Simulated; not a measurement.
# Structure relaxation of Zn₃W

These are results of an electronic-structure code, DFT PBE, scalar-relativistic, plane waves, PAW, not measurements. Cutoff 420 eV, Γ-centred k mesh, Gaussian smearing, no spin polarisation in the final step.

The start puts Zn₃W on the Li3N structure type (P6/mmm, No. 191), with W in place of N, Zn in place of Li, at a guessed volume.

```
Zn W
1.0
     4.05521    0.00000    0.00000
    -2.02761    3.51192    0.00000
     0.00000    0.00000    4.27986
Zn W
3 1
Cartesian
  0.0000 0.0000 2.1399
  0.0000 2.3413 0.0000
  2.0276 1.1706 0.0000
  0.0000 0.0000 0.0000
```

Cell and atoms relax at zero pressure; the relaxation can't lower the symmetry of the start. After a coarse first stage the cell is made exact in the group found at 0.06 Å.

The zero of energy is the elements' standard structures at the same level; no fitted shifts are applied.

Task: What does it relax into?

Result: It keeps P6/mmm (No. 191). The result has the Li3N structure. Conventional cell: a = 4.509 Å, c = 5.088 Å. Around Zn on Wyckoff site b (1 atom of the primitive cell) lie 2 W at 2.54 Å; Zn on Wyckoff site c (2 atoms of the primitive cell) is coordinated by 3 W at 2.60 Å and 3 Zn at 2.60 Å; around W lie 8 Zn at 2.54–2.60 Å.

```
Zn W
1.0
     4.50854    0.00000    0.00000
    -2.25427    3.90451    0.00000
     0.00000    0.00000    5.08797
Zn W
3 1
Direct
  0.00000 0.00000 0.50000
  0.33333 0.66667 0.00000
  0.66667 0.33333 0.00000
  0.00000 0.00000 0.00000
```

Task: What are its volume, energy, density and gap?

Result: The volume per atom is 22.39 Å³. The density is 7.04 g/cm³. The energy over the elements is 0.93 eV/atom and the gap on the 12×12×10 mesh is 0 eV (a metal).

The final run used a 12×12×10 mesh on its 4-atom cell and 0.10 eV smearing. The k mesh leaves about 4 meV/atom of noise in metals. Spin–orbit coupling is left out. A structure relaxed within its symmetry needn't be a true minimum.

Cost: 3 runs of about 1.7 core-minutes in all, on Arm Neoverse V2 (shared hosts).